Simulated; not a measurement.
**Redistribution: C3H4O + C2H6S → C3H4S + C2H6O**

Species: C3H4O (propargyl alcohol) `C#CCO`, singlet; C2H6S `CCS`, singlet; C3H4S (2-propyne-1-thiol) `C#CCS`, singlet; C2H6O (ethanol) `CCO`, singlet. The partners trade OH for SH; both sit on C, so the bond types are kept.

Shapes, held fixed at every level: PBE0-D4/def2-TZVP. Flexible molecules stand in one conformer, not always the lowest. Programs: an electronic-structure code. The zero-point and thermal change to 298 K, harmonic and unscaled (PBE0-D4/def2-TZVP), is -0.4 kJ/mol.

```
               level                    kind  ΔH(298 K) (kJ/mol)  less CCSD(T)/CBS estimate core time (sum over the molecules)
       HF/def2-TZVPP            Hartree–Fock                +1.2                       -0.1                                  –
r2SCAN-D4/def2-TZVPP                meta-GGA                +2.5                       +1.2                               39 s
 BHLYP-D4/def2-TZVPP           global hybrid                +0.8                       -0.5                               25 s
  PBE0-D4/def2-TZVPP           global hybrid                +2.2                       +0.9                               23 s
  wB97X-V/def2-TZVPP  range-separated hybrid                +2.1                       +0.8                               61 s
   B2PLYP/def2-TZVPP           double hybrid                +1.0                       -0.3                               44 s
        MP2/def2-SVP     perturbation theory                +2.3                       +1.0                                  –
CCSD(T)/CBS estimate   coupled cluster or CI                +1.3                        0.0                            6.9 min
```

The highest level, CCSD(T)/CBS estimate, gives ΔH(298 K) = +1.3 kJ/mol; the levels span +0.8 to +2.5. That is about zero within the method's error. The column of differences is taken from that level and isn't an error. No measured value is set beside it here. The CBS estimate extrapolates MP2 from def2-TZVPP and def2-QZVPP and adds CCSD(T) − MP2 in the triple-zeta set, cores frozen. Core time is wall time times threads, on shared x86 and Arm servers, and rough.

Time and hardware: 32 of the runs behind this (inputs of 8 to 9 atoms) took 1.1 s to 2.6 min of wall time each (median 3.4 s), on 2 to 4 threads of various AMD EPYC, Arm Neoverse and Intel Xeon processors (where recorded), plus one NVIDIA H100 GPU for one of the runs. Of these: CCSD(T)/def2-SVP single point (4 runs), 1.1 to 7 s each on 2 to 4 threads; PBE0-D4/def2-TZVP vibrational analysis (4 runs), 42 s to 2.6 min each on 2 to 4 threads. The times give a sense of scale, and aren't a controlled comparison. Some hosts and some GPUs were shared, so the times are rough. The program was a development build.
